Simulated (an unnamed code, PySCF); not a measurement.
Dimer: CH4 (SMILES C) (first 5 atoms) with C2H6 (SMILES CC); geometry from B3LYP-D3(BJ)/def2-TZVP.
(charge 0, multiplicity 1):
```xyz
13

C     -0.028     0.023     0.129
H     -0.985    -0.496     0.093
H      0.267     0.311    -0.879
H     -0.119     0.912     0.751
H      0.727    -0.638     0.554
C     -0.396    -0.656     3.932
C      0.431     0.627     3.906
H      0.201    -1.505     4.270
H     -0.783    -0.897     2.941
H     -1.250    -0.564     4.607
H      0.816     0.871     4.898
H     -0.166     1.476     3.566
H      1.285     0.535     3.233
```

Counterpoise-corrected where a basis set is named; no monomer relaxation.

Frozen-core correlation. CBS(a, b) extrapolates the correlation energy as X⁻³ and adds the Hartree–Fock energy of set b.

The values were computed with the unnamed code with Gaussian orbitals; PySCF for the dispersion terms. Values without a source in brackets are computed.

PBE/def2-TZVPPD gives -0.13 kcal/mol for the interaction energy.

Question: Where do these levels fall relative to PBE: PBE-D3(BJ)/def2-TZVPPD, r2SCAN/def2-TZVPPD, B3LYP/def2-TZVPPD, wB97M-V/def2-TZVPPD, B2PLYP/def2-TZVPPD, MP2/CBS(aug-cc-pVDZ, aug-cc-pVTZ), MP2/CBS(aug-cc-pVDZ, aug-cc-pVTZ) + ΔCCSD(T)/aug-cc-pVDZ.

Answer: PBE-D3(BJ)/def2-TZVPPD -0.88; r2SCAN/def2-TZVPPD -0.22; B3LYP/def2-TZVPPD 0.62; wB97M-V/def2-TZVPPD -0.57; B2PLYP/def2-TZVPPD 0.12; MP2/CBS(aug-cc-pVDZ, aug-cc-pVTZ) -0.67; MP2/CBS(aug-cc-pVDZ, aug-cc-pVTZ) + ΔCCSD(T)/aug-cc-pVDZ -0.70 kcal/mol. 2 of 7 lie above PBE; the widest gaps, about equal in size, are to PBE-D3(BJ)/def2-TZVPPD (below) and B3LYP/def2-TZVPPD (above).
